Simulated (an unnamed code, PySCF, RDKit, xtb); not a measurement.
# Which structure has the formula C4H11N?, part 2 of 3

Task: start from the formula C4H11N, draw up candidate structures, narrow them down in stages, and characterise the one that lies lowest at 298.15 K.

xtb, the unnamed code and PySCF; isolated molecules. Earlier steps stand in the parts before.

## Step 9: The final energy

Each finalist gets a single point at CCSD(T)/def2-SVP + MP2/def2-TZVPP - MP2/def2-SVP.

c258a, CCSD(T)/def2-SVP:

Contents of input.yaml:

```yaml
crystal:
  periodic: [false, false, false]
  atoms:
    - symbol: C
      position_ang: [-1.345635, 2.240831, 0.073398]
    - symbol: C
      position_ang: [-1.474675, 1.021793, 0.984600]
    - symbol: C
      position_ang: [-0.090412, 0.451599, 1.287438]
    - symbol: C
      position_ang: [-2.167220, 1.423914, 2.293353]
    - symbol: N
      position_ang: [-2.220011, 0.000656, 0.250285]
    - symbol: H
      position_ang: [-0.859529, 1.958832, -0.871942]
    - symbol: H
      position_ang: [-0.755948, 3.036793, 0.552822]
    - symbol: H
      position_ang: [-2.337919, 2.657375, -0.166249]
    - symbol: H
      position_ang: [0.540044, 1.189068, 1.806855]
    - symbol: H
      position_ang: [0.409061, 0.151149, 0.354843]
    - symbol: H
      position_ang: [-0.166319, -0.438373, 1.933778]
    - symbol: H
      position_ang: [-1.600236, 2.193725, 2.841283]
    - symbol: H
      position_ang: [-3.173564, 1.826832, 2.093246]
    - symbol: H
      position_ang: [-2.278678, 0.551920, 2.958420]
    - symbol: H
      position_ang: [-2.342673, -0.823673, 0.837801]
    - symbol: H
      position_ang: [-3.159593, 0.340940, 0.047482]
basis:
  gaussian:
    orbitals: def2-SVP
correlation:
  method: ccsd_t
  frozen_orbitals: {H: 0, "N": 1, C: 1}
```

On the command line:

```
$ dft run input.yaml --threads 2 --pin off --max-ram 4350MiB --events-out events.jsonl --progress --plain --runs-dir runs
```

The log of the run, cut to the lines that bear on the results:

```text
Warning: RAYON_NUM_THREADS=2 ignored (pool sized by the plan → 2); use --threads N
Functional definition: HF
  name "HF"
[...]
1303 factors; integrals over basis functions are off by at most 1.3e-3 eV
[...]
mean field -5773.53514447 eV, -212.1735031165 hartree, gradient 8.9e-7 eV, S^2 0.000000; 0 other end points of the search recorded, 0 dependent functions left out
5 core orbitals not correlated: weight in the atoms' cores, before any rotation towards them, 1.000 or more for the frozen orbitals, at most 0.000 for the correlated occupied ones
reference -5773.53514447 eV, -212.1735031165 hartree; 16, 16 occupied and 104, 104 virtual orbitals, 1303 factors
second order -20.72546734 eV of doubles, -0.00000000 eV of singles
cycle   1  -21.89285552 eV  change    -1.2e0 eV  update   8.6e-2
[...]
cycle   8  -22.52421493 eV  change   -3.4e-6 eV  update   3.9e-5
perturbative correction -0.65835354 eV, -0.0241940462 hartree
Total energy: -5796.71771293 eV, -213.0254467939 hartree
```

It took 6.9 s on 2 threads of Intel Xeon 6975P-C (Granite Rapids), shared host; peak memory 0.88 GiB.

## Step 10: c258a at MP2/def2-TZVPP

Contents of input.yaml:

```yaml
crystal:
  periodic: [false, false, false]
  atoms:
    - {symbol: C, position_ang: [-1.345635, 2.240831, 0.073398]}
    - {symbol: C, position_ang: [-1.474675, 1.021793, 0.984600]}
    - {symbol: C, position_ang: [-0.090412, 0.451599, 1.287438]}
    - {symbol: C, position_ang: [-2.167220, 1.423914, 2.293353]}
    - {symbol: N, position_ang: [-2.220011, 0.000656, 0.250285]}
    - {symbol: H, position_ang: [-0.859529, 1.958832, -0.871942]}
    - {symbol: H, position_ang: [-0.755948, 3.036793, 0.552822]}
    - {symbol: H, position_ang: [-2.337919, 2.657375, -0.166249]}
    - {symbol: H, position_ang: [0.540044, 1.189068, 1.806855]}
    - {symbol: H, position_ang: [0.409061, 0.151149, 0.354843]}
    - {symbol: H, position_ang: [-0.166319, -0.438373, 1.933778]}
    - {symbol: H, position_ang: [-1.600236, 2.193725, 2.841283]}
    - {symbol: H, position_ang: [-3.173564, 1.826832, 2.093246]}
    - {symbol: H, position_ang: [-2.278678, 0.551920, 2.958420]}
    - {symbol: H, position_ang: [-2.342673, -0.823673, 0.837801]}
    - {symbol: H, position_ang: [-3.159593, 0.340940, 0.047482]}
basis:
  gaussian:
    orbitals: def2-TZVPP
correlation:
  method: mp2
  frozen_orbitals: {H: 0, "N": 1, C: 1}
```

On the command line:

```
$ dft run input.yaml --threads 2 --pin off --max-ram 4350MiB --events-out events.jsonl --progress --plain --runs-dir runs
```

The log of the run, cut to the lines that bear on the results:

```text
Warning: RAYON_NUM_THREADS=2 ignored (pool sized by the plan → 2); use --threads N
[... 2 set-up lines as earlier in the session ...]
[...]
1787 factors; integrals over basis functions are off by at most 1.1e-3 eV
[...]
mean field -5779.93675552 eV, -212.4087579836 hartree, gradient 6.1e-6 eV, S^2 0.000000; 0 other end points of the search recorded, 0 dependent functions left out
5 core orbitals not correlated: weight in the atoms' cores, before any rotation towards them, 1.000 or more for the frozen orbitals, at most 0.000 for the correlated occupied ones
reference -5779.93675552 eV, -212.4087579836 hartree; 16, 16 occupied and 288, 288 virtual orbitals, 1787 factors
second order -25.37666492 eV of doubles, -0.00000000 eV of singles
Total energy: -5805.31342044 eV, -213.3413332183 hartree
```

Run time: 6 s. Hardware: 2 threads of Intel Xeon 6975P-C (Granite Rapids), shared host; peak memory 1 GiB.

## Step 11: c122a at CCSD(T)/def2-SVP

Contents of input.yaml:

```yaml
crystal:
  periodic: [false, false, false]
  atoms:
    - {symbol: C, position_ang: [-1.283689, 1.161683, -2.054156]}
    - {symbol: C, position_ang: [-1.673311, 2.348262, -1.186230]}
    - {symbol: C, position_ang: [-1.900306, 2.020221, 0.293191]}
    - {symbol: C, position_ang: [-0.659493, 1.457778, 0.970450]}
    - {symbol: "N", position_ang: [-2.985401, 1.058180, 0.414523]}
    - {symbol: H, position_ang: [-2.004546, 0.341116, -1.926487]}
    - {symbol: H, position_ang: [-0.287481, 0.773127, -1.792414]}
    - {symbol: H, position_ang: [-1.256816, 1.440689, -3.118329]}
    - {symbol: H, position_ang: [-0.909607, 3.141946, -1.253560]}
    - {symbol: H, position_ang: [-2.603272, 2.798412, -1.578767]}
    - {symbol: H, position_ang: [-2.132797, 2.987352, 0.792610]}
    - {symbol: H, position_ang: [-0.833409, 1.313911, 2.049136]}
    - {symbol: H, position_ang: [0.197537, 2.139267, 0.859665]}
    - {symbol: H, position_ang: [-0.390142, 0.479852, 0.544463]}
    - {symbol: H, position_ang: [-3.146033, 0.825153, 1.392395]}
    - {symbol: H, position_ang: [-3.854801, 1.459476, 0.067523]}
basis:
  gaussian:
    orbitals: def2-SVP
correlation:
  method: ccsd_t
  frozen_orbitals: {H: 0, "N": 1, C: 1}
```

On the command line:

```
$ dft run input.yaml --threads 2 --pin off --max-ram 4350MiB --events-out events.jsonl --progress --plain --runs-dir runs
```

The log of the run, cut to the lines that bear on the results:

```text
Warning: RAYON_NUM_THREADS=2 ignored (pool sized by the plan → 2); use --threads N
[... 2 set-up lines as earlier in the session ...]
[...]
1303 factors; integrals over basis functions are off by at most 1.4e-3 eV
[...]
mean field -5773.44559126 eV, -212.1702120968 hartree, gradient 1.2e-6 eV, S^2 0.000000; 0 other end points of the search recorded, 0 dependent functions left out
5 core orbitals not correlated: weight in the atoms' cores, before any rotation towards them, 1.000 or more for the frozen orbitals, at most 0.000 for the correlated occupied ones
reference -5773.44559126 eV, -212.1702120968 hartree; 16, 16 occupied and 104, 104 virtual orbitals, 1303 factors
second order -20.63541466 eV of doubles, -0.00000000 eV of singles
cycle   1  -21.83572082 eV  change    -1.2e0 eV  update   8.5e-2
[...]
cycle   8  -22.46201591 eV  change   -1.5e-6 eV  update   2.8e-5
perturbative correction -0.64408528 eV, -0.0236696974 hartree
Total energy: -5796.55169245 eV, -213.0193456536 hartree
```

Run time: 6.9 s. Hardware: 2 threads of Intel Xeon 6975P-C (Granite Rapids), shared host; peak memory 0.88 GiB.

## Step 12: Putting it together

Energies in kcal/mol from c258a; G adds the thermal terms to the CCSD(T)/def2-SVP + MP2/def2-TZVPP - MP2/def2-SVP energy. The columns left of the relaxed level are at the tight-binding geometries.

```
label       SMILES     spin  GFN2-xTB  HF/STO-3G  r2SCAN-D4/def2-SVP  PBE0-D3(BJ)/def2-SVP  HF/def2-SVP  MP2/def2-SVP  CCSD(T)/def2-SVP + MP2/def2-TZVPP - MP2/def2-SVP    G  share at equilibrium     T1
c258a    CC(C)(C)N  singlet       0.0        0.0                 0.0                   0.0          0.0           0.0                                               0.0  0.0                99.7 %  0.007
c122b  CC[C@H](C)N  singlet       3.3        1.7                 3.4                   2.6          2.3           4.5                                               4.1  3.8                 0.2 %  0.007
c122a  CC[C@H](C)N  singlet       4.5        2.4                 3.3                   2.5          2.1           4.1                                               4.0  4.0                 0.1 %  0.007
c089a      CC(C)CN  singlet       3.7        2.5                 4.0                   3.1          3.1           5.2                                               4.9  4.7               < 0.1 %  0.007
```

Lowest found: c258a, `CC(C)(C)N`, a singlet of point group Cs. Bond lengths: C1–C2 1.527 Å, C2–C3 1.527 Å, C2–C4 1.534 Å, C2–N5 1.462 Å, C1–H6 1.100 Å, C1–H7 1.101 Å, C1–H8 1.103 Å, C3–H9 1.101 Å, C3–H10 1.100 Å, C3–H11 1.103 Å, C4–H12 1.102 Å, C4–H13 1.102 Å, C4–H14 1.102 Å, N5–H15 1.020 Å, N5–H16 1.020 Å. Some angles: C1–C2–C3 109.9°, C1–C2–C4 109.7°, C1–C2–N5 107.5°, C3–C2–C4 109.7°, C3–C2–N5 107.5°, C4–C2–N5 112.4°, C2–C1–H6 110.2°, C2–C1–H7 111.3°, C2–C1–H8 110.8°, C2–C3–H9 111.3°.

```xyz
16

C    -1.3456    2.2408    0.0734
C    -1.4747    1.0218    0.9846
C    -0.0904    0.4516    1.2874
C    -2.1672    1.4239    2.2934
N    -2.2200    0.0007    0.2503
H    -0.8595    1.9588   -0.8719
H    -0.7559    3.0368    0.5528
H    -2.3379    2.6574   -0.1662
H     0.5400    1.1891    1.8069
H     0.4091    0.1511    0.3548
H    -0.1663   -0.4384    1.9338
H    -1.6002    2.1937    2.8413
H    -3.1736    1.8268    2.0932
H    -2.2787    0.5519    2.9584
H    -2.3427   -0.8237    0.8378
H    -3.1596    0.3409    0.0475
```

## Step 13: Density, orbitals and dipole (PBE0/def2-SVPD)

Contents of input.yaml:

```yaml
basis:
  gaussian: {orbitals: def2-SVPD}
crystal:
  periodic: [false, false, false]
  atoms:
    - {symbol: C, position_ang: [-1.345635, 2.240831, 0.073398]}
    - {symbol: C, position_ang: [-1.474675, 1.021793, 0.984600]}
    - {symbol: C, position_ang: [-0.090412, 0.451599, 1.287438]}
    - {symbol: C, position_ang: [-2.167220, 1.423914, 2.293353]}
    - {symbol: "N", position_ang: [-2.220011, 0.000656, 0.250285]}
    - {symbol: H, position_ang: [-0.859529, 1.958832, -0.871942]}
    - {symbol: H, position_ang: [-0.755948, 3.036793, 0.552822]}
    - {symbol: H, position_ang: [-2.337919, 2.657375, -0.166249]}
    - {symbol: H, position_ang: [0.540044, 1.189068, 1.806855]}
    - {symbol: H, position_ang: [0.409061, 0.151149, 0.354843]}
    - {symbol: H, position_ang: [-0.166319, -0.438373, 1.933778]}
    - {symbol: H, position_ang: [-1.600236, 2.193725, 2.841283]}
    - {symbol: H, position_ang: [-3.173564, 1.826832, 2.093246]}
    - {symbol: H, position_ang: [-2.278678, 0.551920, 2.958420]}
    - {symbol: H, position_ang: [-2.342673, -0.823673, 0.837801]}
    - {symbol: H, position_ang: [-3.159593, 0.340940, 0.047482]}
magnetization: {spin_polarized: false, initial_magnetization: 0}
hamiltonian: {xc: pbe0}
output: {forces: true, orbitals: {seedname: orbitals}}
```

On the command line:

```
$ dft run input.yaml --threads 2 --pin off --max-ram 4350MiB --events-out events.jsonl --progress --plain --runs-dir runs
```

The log of the run, cut to the lines that bear on the results:

```text
Warning: RAYON_NUM_THREADS=2 ignored (pool sized by the plan → 2); use --threads N
[... 2 set-up lines as earlier in the session ...]
[...]
1555 factors; their error is unknown
[...]
mean field -5807.07865205 eV, -213.4062042835 hartree, gradient 4.8e-5 eV, S^2 0.000000; 0 other end points of the search recorded, 0 dependent functions left out
[...]
reference -5807.07868949 eV, -213.4062056593 hartree; 21, 21 occupied and 167, 167 virtual orbitals, 1555 factors
[...]
Atom 11 at    -1.600236     2.193725     2.841283 Å, force    -0.010636    -0.036354    -0.042484 eV/Å
Atom 12 at    -3.173564     1.826832     2.093246 Å, force     0.057544    -0.017020     0.012000 eV/Å
Atom 13 at    -2.278678     0.551920     2.958420 Å, force     0.010209     0.050177    -0.033317 eV/Å
Atom 14 at    -2.342673    -0.823673     0.837801 Å, force     0.023291     0.026047    -0.116446 eV/Å
Atom 15 at    -3.159593     0.340940     0.047482 Å, force     0.086989    -0.064838    -0.054772 eV/Å
Dipole moment:    -0.121647     0.062233     0.217436 e Å
```

It took 3.6 s on 2 threads of Intel Xeon 6975P-C (Granite Rapids), shared host; peak memory 0.51 GiB.

## Step 14: Frequencies after a tight-binding relaxation (GFN2-xTB)

Contents of start.xyz:

```xyz
16
c258a
C     -1.345635     2.240831     0.073398
C     -1.474675     1.021793     0.984600
C     -0.090412     0.451599     1.287438
C     -2.167220     1.423914     2.293353
N     -2.220011     0.000656     0.250285
H     -0.859529     1.958832    -0.871942
H     -0.755948     3.036793     0.552822
H     -2.337919     2.657375    -0.166249
H      0.540044     1.189068     1.806855
H      0.409061     0.151149     0.354843
H     -0.166319    -0.438373     1.933778
H     -1.600236     2.193725     2.841283
H     -3.173564     1.826832     2.093246
H     -2.278678     0.551920     2.958420
H     -2.342673    -0.823673     0.837801
H     -3.159593     0.340940     0.047482
```

On the command line:

```
$ xtb start.xyz --gfn 2 --ohess tight
```

The log of the run, cut to the lines that bear on the results:

```text
[...]
         ::                     SUMMARY                     ::
         :::::::::::::::::::::::::::::::::::::::::::::::::::::
         :: total energy             -17.091070629606 Eh    ::
         :: gradient norm              0.000162014326 Eh/a0 ::
         :: HOMO-LUMO gap             11.083425397149 eV    ::
         ::.................................................::
         :: SCC energy               -17.332902436988 Eh    ::
         :: -> isotropic ES            0.014921062975 Eh    ::
         :: -> anisotropic ES          0.006369556782 Eh    ::
         :: -> anisotropic XC          0.013181237812 Eh    ::
         :: -> dispersion             -0.008735411552 Eh    ::
         :: repulsion energy           0.241831807382 Eh    ::
         :: add. restraining           0.000000000000 Eh    ::
         :: total charge               0.000000000000 e     ::
         :::::::::::::::::::::::::::::::::::::::::::::::::::::
[...]
          | TOTAL ENERGY              -17.091070629606 Eh   |
          | TOTAL ENTHALPY            -16.936807703135 Eh   |
          | TOTAL FREE ENERGY         -16.974199115063 Eh   |
          | GRADIENT NORM               0.000162008774 Eh/α |
[...]
```

## Step 15: Electronic excitations (TD-B3LYP/def2-SVPD)

An in-house driver calls PySCF's response routines at TD-B3LYP/def2-SVPD; it has no typed input.

The log of the run:

```text
coarse grid: 12232 points
cycle   1  E = -213.5611840376  dE =  1.753e-01  |g| = 5.183e-01  |ddm| = 1.191e+01
cycle   2  E = -213.5113635153  dE =  4.982e-02  |g| = 6.898e-01  |ddm| = 6.351e+00
cycle   3  E = -213.6314005354  dE = -1.200e-01  |g| = 6.795e-02  |ddm| = 4.290e+00
cycle   4  E = -213.6323013982  dE = -9.009e-04  |g| = 2.590e-02  |ddm| = 2.980e-01
cycle   5  E = -213.6324523082  dE = -1.509e-04  |g| = 3.960e-03  |ddm| = 1.265e-01
cycle   6  E = -213.6324553609  dE = -3.053e-06  |g| = 1.819e-03  |ddm| = 3.018e-02
final grid: 114920 points
cycle   7  E = -213.6709969165  dE = -5.114e-05  |g| = 7.181e-03  |ddm| = 2.651e-01
cycle   8  E = -213.6709860612  dE =  1.086e-05  |g| = 9.620e-03  |ddm| = 5.783e-02
cycle   9  E = -213.6710106097  dE = -2.455e-05  |g| = 4.471e-04  |ddm| = 2.681e-02
cycle  10  E = -213.6710106476  dE = -3.792e-08  |g| = 2.070e-04  |ddm| = 1.681e-03
cycle  11  E = -213.6710106574  dE = -9.810e-09  |g| = 3.833e-05  |ddm| = 7.818e-04
cycle  12  E = -213.6710106576  dE = -2.417e-10  |g| = 2.102e-05  |ddm| = 3.475e-04
converged SCF energy = -213.6710106576

Static polarisability (au): isotropic 61.702, principal 60.823 62.048 62.236

Singlet excitations
state   eV       nm        f      main configurations
  1   5.9662    207.8   0.03357   H->L 0.97
  2   7.1727    172.9   0.00073   H->L+2 0.73, H->L+3 0.22
  3   7.1744    172.8   0.00118   H->L+1 0.92
  4   7.5087    165.1   0.00906   H->L+3 0.74, H->L+2 0.24
  5   7.7814    159.3   0.02138   H->L+5 0.92
  6   7.8213    158.5   0.00612   H->L+4 0.97
  7   8.3744    148.1   0.06538   H->L+6 0.97
  8   8.3882    147.8   0.08605   H-1->L 0.99

Triplet excitations (Tamm-Dancoff, eV): 5.7647 7.0245 7.0299
```

The roots found:

```csv
excited state,energy (eV),strength
1,5.966,0.0336
2,7.173,0.0007
3,7.174,0.0012
4,7.509,0.0091
5,7.781,0.0214
6,7.821,0.0061
7,8.374,0.0654
8,8.388,0.0861
```

(Continued in part 3 of 3.)
